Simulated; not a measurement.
**H6Si2: composite energy at a relaxed geometry in Python**

The task is a composite energy at a relaxed geometry, for H6Si2. SMILES: [SiH3][SiH3].

Program: the Python package of the program. The levels of theory stand in the script. These are calculated values, not measurements.

## 1. The structure

Bond lengths: Si1–Si2 2.258 Å, Si1–H3 1.456 Å, Si1–H4 1.449 Å, Si1–H5 1.540 Å, Si2–H6 1.502 Å, Si2–H7 1.502 Å, Si2–H8 1.446 Å. Angles: Si1–Si2–H6 110.5°, Si1–Si2–H7 109.8°, Si1–Si2–H8 112.4°, H6–Si2–H7 107.4°, H6–Si2–H8 107.5°, H7–Si2–H8 109.0°, Si2–Si1–H3 115.1°, Si2–Si1–H4 112.9°, Si2–Si1–H5 111.1°, H3–Si1–H4 105.9°, H3–Si1–H5 104.9°, H4–Si1–H5 106.2°.

The script holds or builds the structure itself.

## 2. Script

File composite_h6si2.py:

```python
"""A composite energy for H6Si2: DFT geometry, MP2 basis limit, coupled-cluster correction."""

from dataclasses import dataclass
import itertools

import dft
from ase.data import atomic_numbers, covalent_radii
import numpy as np


@dataclass
class RunConfig:
    basis: str = "def2-SVP"
    xc: str = "pbe0"


opts = RunConfig()

GEOMETRY = """
Si   -0.30540    0.44500   -0.97080
Si    0.33490   -0.50510    0.97480
H     0.78070    0.94430   -1.80160
H    -1.06910   -0.45360   -1.81230
H    -1.20730    1.66810   -0.71900
H     1.12770    0.46780    1.80050
H     1.22080   -1.68550    0.69840
H    -0.79020   -0.93800    1.77420
"""


def main() -> None:
    h6si2 = dft.Crystal.molecule()
    for line in GEOMETRY.strip().splitlines():
        symbol, *xyz = line.split()
        h6si2 = h6si2.atom(symbol, [float(v) for v in xyz])

    calculation = h6si2.calculation()
    calculation = calculation.basis(gaussian=opts.basis)
    calculation = calculation.functional(opts.xc)
    symbols = [site.symbol for site in h6si2.cartesian_sites]
    start = np.array([site.position_ang for site in h6si2.cartesian_sites], dtype=float)
    r = calculation.relax(force_tolerance=0.01).run().report
    end = np.array(r["positions_ang"])
    # pairs closer than 1.2 times the sum of covalent radii, before or after
    radius = [covalent_radii[atomic_numbers[s]] for s in symbols]
    span = lambda where, i, j: np.linalg.norm(where[i] - where[j])
    bonded = [(i, j) for i, j in itertools.combinations(range(len(symbols)), 2) if min(span(start, i, j), span(end, i, j)) < 1.2 * (radius[i] + radius[j])]
    print("pair        before    after (A)")
    for i, j in bonded:
        print(f"{symbols[i]}{i}-{symbols[j]}{j}".ljust(10), f"{span(start, i, j):8.4f} {span(end, i, j):8.4f}")

    minimum = dft.Crystal.molecule()
    for symbol, place in zip(symbols, end):
        minimum = minimum.atom(symbol, place.tolist())
    at_minimum = minimum.calculation()
    # MP2 extrapolated to the basis limit, plus the small-basis difference CCSD(T) - MP2
    level = lambda method, basis: at_minimum.basis(gaussian=basis).correlation(method).run().report
    small, large, cluster = level("mp2", "cc-pVDZ"), level("mp2", "cc-pVTZ"), level("ccsd_t", "cc-pVDZ")
    corr = lambda each: (each["free_energy_ev"] - each["reference_energy_ev"]) / 27.211386246
    mp2_limit = (27 * corr(large) - 8 * corr(small)) / 19
    pieces = {"HF / cc-pVTZ": large["reference_energy_ev"] / 27.211386246, "MP2 correlation, DZ-TZ limit": mp2_limit, "CCSD(T) - MP2 / cc-pVDZ": corr(cluster) - corr(small)}
    for name, value in pieces.items():
        print(f"{name:32s} {value:14.6f} Ha")
    print(f"{'sum':32s} {sum(pieces.values()):14.6f} Ha")
    print("T1 diagnostic", round(cluster["correlation"]["coupled_cluster"]["t1_diagnostic"], 4))


if __name__ == "__main__":
    main()
```

## 3. What the engine is handed

The package turns the script's settings into the engine's input (first run):

```yaml
crystal:
  periodic: [false, false, false]
  atoms:
    - { symbol: Si, position_ang: [-0.3054, 0.445, -0.9708] }
    - { symbol: Si, position_ang: [0.3349, -0.5051, 0.9748] }
    - { symbol: H, position_ang: [0.7807, 0.9443, -1.8016] }
    - { symbol: H, position_ang: [-1.0691, -0.4536, -1.8123] }
    - { symbol: H, position_ang: [-1.2073, 1.6681, -0.719] }
    - { symbol: H, position_ang: [1.1277, 0.4678, 1.8005] }
    - { symbol: H, position_ang: [1.2208, -1.6855, 0.6984] }
    - { symbol: H, position_ang: [-0.7902, -0.938, 1.7742] }
basis:
  gaussian:
    orbitals: def2-SVP
hamiltonian:
  xc: pbe0
relax:
  f_tol: 0.01
```

## 4. Launch

The run is started by

```
$ python composite_h6si2.py
```

Standard output:

```text
pair        before    after (A)
Si0-Si1      2.2579   2.3468
Si0-H2       1.4557   1.4954
Si0-H3       1.4487   1.4954
Si0-H4       1.5404   1.4954
Si1-H5       1.5023   1.4954
Si1-H6       1.5015   1.4954
Si1-H7       1.4465   1.4954
HF / cc-pVTZ                        -581.370412 Ha
MP2 correlation, DZ-TZ limit          -0.285552 Ha
CCSD(T) - MP2 / cc-pVDZ               -0.057942 Ha
sum                                 -581.713906 Ha
T1 diagnostic 0.0121
```

Run time: 9.7 s. Hardware: 1 thread of Arm Neoverse V2, shared host; peak memory 0.3 GiB.

## 5. How the relaxation of run 0 went

Relaxation path:

| step | energy from step 1 (eV) | largest force component (eV/Å) |
| --- | --- | --- |
| 1 | 0.0000 | 1.5332 |
| 2 | -0.1363 | 0.2853 |
| 3 | -0.1442 | 0.0363 |
| 4 | -0.1463 | 0.0041 |

Step 1 is the start.

Before: Bond lengths: Si1–Si2 2.258 Å, Si1–H3 1.456 Å, Si1–H4 1.449 Å, Si1–H5 1.540 Å, Si2–H6 1.502 Å, Si2–H7 1.502 Å, Si2–H8 1.446 Å. Angles: Si1–Si2–H6 110.5°, Si1–Si2–H7 109.8°, Si1–Si2–H8 112.4°, H6–Si2–H7 107.4°, H6–Si2–H8 107.5°, H7–Si2–H8 109.0°, Si2–Si1–H3 115.1°, Si2–Si1–H4 112.9°, Si2–Si1–H5 111.1°, H3–Si1–H4 105.9°, H3–Si1–H5 104.9°, H4–Si1–H5 106.2°.

After: Bond lengths: Si1–Si2 2.347 Å, Si1–H3 1.495 Å, Si1–H4 1.495 Å, Si1–H5 1.495 Å, Si2–H6 1.495 Å, Si2–H7 1.495 Å, Si2–H8 1.495 Å. Angles: Si1–Si2–H6 110.2°, Si1–Si2–H7 110.2°, Si1–Si2–H8 110.3°, H6–Si2–H7 108.7°, H6–Si2–H8 108.7°, H7–Si2–H8 108.7°, Si2–Si1–H3 110.3°, Si2–Si1–H4 110.3°, Si2–Si1–H5 110.1°, H3–Si1–H4 108.7°, H3–Si1–H5 108.7°, H4–Si1–H5 108.7°.

Run 0 is this relaxation; the runs after it count from 1.

## 6. Run by run

From the records of these 3 runs:

```csv
run,basis,method,energy (eV),iterations in all,CPU time (s)
1,cc-pVDZ,mp2,-15824.8697,10,0.39
2,cc-pVTZ,mp2,-15827.0905,15,1.6
3,cc-pVDZ,ccsd_t,-15826.4464,15,0.92
```

## 7. What came out

| quantity | value |
| --- | --- |
| T1 diagnostic | 0.0121 |
| composite energy | -581.713906 Ha |
| runs compared | 3 |

All 3 runs converged, in 10 to 15 cycles. A T1 diagnostic under about 0.02 supports a single-reference treatment, as here. Run 0: After 3 moves the largest shift is 0.070 Å, of atom 1 (Si). Notes:
- The sum leaves out core correlation, relativity, the Hartree-Fock basis error and zero-point energy; a DZ-TZ extrapolation is rough.
- Inner cores stay frozen, so this is valence correlation.
- For Al to Cl the sets with a tight d function, cc-pV(X+d)Z, are usual.
- An extrapolation from small basis sets is rough.
